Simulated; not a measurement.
**Insertion of a divalent centre (a silylene, a carbene or their kin)**

Start structure (CH5FSi, closed shell), relaxed at PBE0-D4/def2-TZVP:

```xyz
8
angstrom
Si -0.9978 -0.4639 -0.2035
C 0.8247 -0.6818 0.2668
H -1.2258 1.6335 -1.5825
F -0.7046 1.7617 -0.8232
H -1.4597 0.0224 1.1645
H 1.4648 -0.9114 -0.5867
H 0.8692 -1.5371 0.9557
H 1.2293 0.1768 0.8089
```

The step: CH₄Si ([CH3][SiH]) + HF → CH₅FSi ([CH3][SiH2][F]); bonds formed: Si1–H3, Si1–F4; bonds broken: H3–F4. Basis: def2-TZVPP and def2-QZVPP; cores frozen in the correlated methods. Extrapolation: Hartree–Fock as exp(−7.88 √X), correlation as X^−2.97. Energies below are by CCSD(T) at an estimated basis limit (MP2 extrapolated from triple and quadruple zeta, plus CCSD(T) − MP2 in triple zeta).

Q: What are the electronic barrier and the energy of the step, from the start structure to the end structure? (To be estimated.)

A: By the calculation: Barrier 0.400 eV; step energy -3.663 eV (downhill); reverse barrier, their difference, 4.063 eV. Barrier and step energy count from the start structure, the reverse barrier from the end structure.

The saddle point: One imaginary mode of 1070i cm⁻¹.
| pair | start (Å) | saddle (Å) | end (Å) |
| --- | --- | --- | --- |
| Si1–H3 | 2.52 | 1.70 | 1.48 |
| Si1–F4 | 2.33 | 2.00 | 1.60 |
| H3–F4 | 0.93 | 1.12 | 2.49 |

Zero-point energy (harmonic, PBE0-D4): ZPE is 1.477 eV at the start and 1.400 eV at the saddle, so the barrier goes from 0.400 to 0.323 eV.

T1 diagnostic: at most 0.015. The restricted Hartree–Fock reference is unstable towards an unrestricted one at one or more of these structures.

Losses and insertions of silylenes and their heavier kin drive the gas-phase chemistry of silicon and germanium vapour deposition.

Labels in which every atom is bracketed show which atoms are joined, not bond orders.

For scale, one of the runs: CCSD(T)/def2-TZVPP, 174 basis functions, launched by `dft run in.yaml --threads 2 --pin off --events-out ev --progress --plain --max-ram 4352MiB`. Time: 34 s of wall clock on 2 CPU threads of an Arm Neoverse V1; the host was shared. Peak host memory: 1.5 GiB.
